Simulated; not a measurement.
Calculated with an electronic-structure code (gas phase, PBE0-D4/def2-TZVP geometries, no zero-point term in ΔE). CCSD(T)/CBS adds triple-zeta CCSD(T) − MP2 to the extrapolated MP2 energy (def2 sets, frozen cores). DFT in def2-TZVPP. For Li outer-core shells are correlated without core-valence functions, which leaves a few kJ/mol of doubt a bond.

Consider the substitution at a C–C bond: `CCC(F)(F)F` + `[Li][OH]` → `[Li][O]C` + `CC(F)(F)F`.

Is it downhill or uphill in electronic energy at CCSD(T)/CBS, and by how much? (An estimate is asked.)

Computed: Uphill: ΔE = +58.5 kJ/mol.

What do these levels give: ωB97X-V, revPBE, r2SCAN, r2SCANh, r2SCAN0, BHLYP, LC-ωPBE, MP2/def2-TZVPP, SCS-MP2/def2-TZVPP, CCSD/def2-TZVPP, MP2/def2-QZVPP, HF/CBS(def2)? (Estimate.)

Computed: ωB97X-V 51.0, revPBE 40.9, r2SCAN 48.7, r2SCANh 49.5, r2SCAN0 50.6, BHLYP 45.0, LC-ωPBE 51.9, MP2/def2-TZVPP 59.5, SCS-MP2/def2-TZVPP 54.1, CCSD/def2-TZVPP 53.4, MP2/def2-QZVPP 61.8, HF/CBS(def2) 40.2 kJ/mol.

Largest T1 diagnostic among the species: 0.013.

At CCSD(T), def2-SVP lies −22.0 kJ/mol from the extrapolated value and def2-TZVPP −4.5 kJ/mol. The D4 term adds +3.9 kJ/mol with B3LYP and +2.2 kJ/mol with PBE0; it sums over pairs of atoms, weighted by their polarisabilities, and B3LYP, whose exchange is more repulsive, gets the larger term.

B3LYP here is the variant with VWN-RPA as its local correlation; programs differ in this.

Wall-clock times of runs on species here (3 to 11 atoms): PBE0-D4/def2-TZVPP single point (4 runs), 0.51 to 3.8 s each on 2 threads; PBE0-D4/def2-TZVP vibrational analysis (4 runs), 5.5 to 60 s each on 2 threads, plus one NVIDIA H100 GPU for one of the runs. The processor was AMD EPYC 7R13 (where recorded). Some hosts and some GPUs were shared, so the times are rough. The program was a development build.
